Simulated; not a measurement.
# SiC (P6₃mc, No. 186, 12 atoms in the cell): c axis length by level of theory

No measured value is used here.

```csv
level (code),value (Å)
LDA,15.011
PBE,15.187
revPBE,15.244
RPBE,15.262
PBE-D3(BJ),15.079
PBE-D4,15.089
PBEsol-D3(BJ),15.020
rVV10,15.240
r²SCAN-D4,15.073
r²SCAN+rVV10,15.093
HSE06,15.078
```

LDA, PBE, revPBE, RPBE, PBE-D3(BJ), PBE-D4, PBEsol-D3(BJ), rVV10, r²SCAN-D4, r²SCAN+rVV10, HSE06: the relaxation kept the start's symmetry, which is that of the real 6H polytype. Cutoffs and k meshes differ between the levels. The program's density-functional and Hartree–Fock values are scalar-relativistic unless marked +SOC, with PAW data made under PBE.

The program is a first-principles code.
